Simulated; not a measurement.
Program: an electronic-structure code.

The input (input.yaml):

```yaml
crystal:
  periodic: [false, false, false]
  atoms:
    - { symbol: C, position_ang: [0.008144, -1.482578, 0.972407] }
    - { symbol: C, position_ang: [0.456029, -0.442401, 0.258304] }
    - { symbol: O, position_ang: [1.598411, 0.236209, 0.51567] }
    - { symbol: C, position_ang: [-0.260023, 0.152392, -0.9132] }
    - { symbol: C, position_ang: [-0.791404, 1.539499, -0.621897] }
    - { symbol: O, position_ang: [-1.852115, 1.943651, -1.010328] }
    - { symbol: H, position_ang: [-0.929648, -1.970817, 0.709134] }
    - { symbol: H, position_ang: [0.568425, -1.873863, 1.826278] }
    - { symbol: H, position_ang: [2.009456, -0.122722, 1.311007] }
    - { symbol: H, position_ang: [0.464488, 0.26127, -1.742081] }
    - { symbol: H, position_ang: [-1.088396, -0.479063, -1.258126] }
    - { symbol: H, position_ang: [-0.106467, 2.183422, -0.013067] }
basis:
  gaussian: { orbitals: def2-SVP }
hamiltonian:
  xc: pbe0
  dispersion: d4
neb:
  order_check: false
  images: 1
  f_tol: 0.03
  max_iterations: 8
  climbing: false
  final_atoms:
    - { symbol: C, position_ang: [0.46579564, -1.46892014, 0.96383957] }
    - { symbol: C, position_ang: [0.5467558, -0.03920925, 0.50781278] }
    - { symbol: O, position_ang: [1.12503798, 0.81663736, 1.13235079] }
    - { symbol: C, position_ang: [-0.1415555, 0.30027533, -0.80518718] }
    - { symbol: C, position_ang: [-0.84715062, 1.63621026, -0.7639652] }
    - { symbol: O, position_ang: [-1.88476383, 1.8551906, -1.32503014] }
    - { symbol: H, position_ang: [-0.58621787, -1.73922372, 1.15178933] }
    - { symbol: H, position_ang: [1.05382418, -1.60513523, 1.87982234] }
    - { symbol: H, position_ang: [0.83017341, -2.14530997, 0.17427222] }
    - { symbol: H, position_ang: [0.66597761, 0.39439161, -1.5561069] }
    - { symbol: H, position_ang: [-0.83372278, -0.47555764, -1.16200695] }
    - { symbol: H, position_ang: [-0.31725401, 2.41564981, -0.16348965] }
  initial_path: idpp
  optimiser: bfgs
```

Launched with:

```bash
$ dft run input.yaml --threads 2 --pin off --max-ram 3072MiB --backend cpu --events-out ev --progress --plain --runs-dir out
```

Q: What does the program answer?

A: The input was rejected before any iteration.

```
Error: YAML parse error: error: line 41 column 14: unknown variant `bfgs`, expected one of quadratic_models, fire, lbfgs
  --> <input>:41:14
   |
39 |     - { symbol: H, position_ang: [-0.31725401, 2.41564981, -0.16348965] }
40 |   initial_path: idpp
41 |   optimiser: bfgs
   |              ^ unknown variant `bfgs`, expected one of quadratic_models, fire, lbfgs
```

Timing: the PBE0-D4/def2-SVP path search behind this (12 atoms in its input) lasted 0.02 s of wall time on 2 threads of Intel Xeon Platinum 8488C (Sapphire Rapids). The host was shared, and the program was a development build.
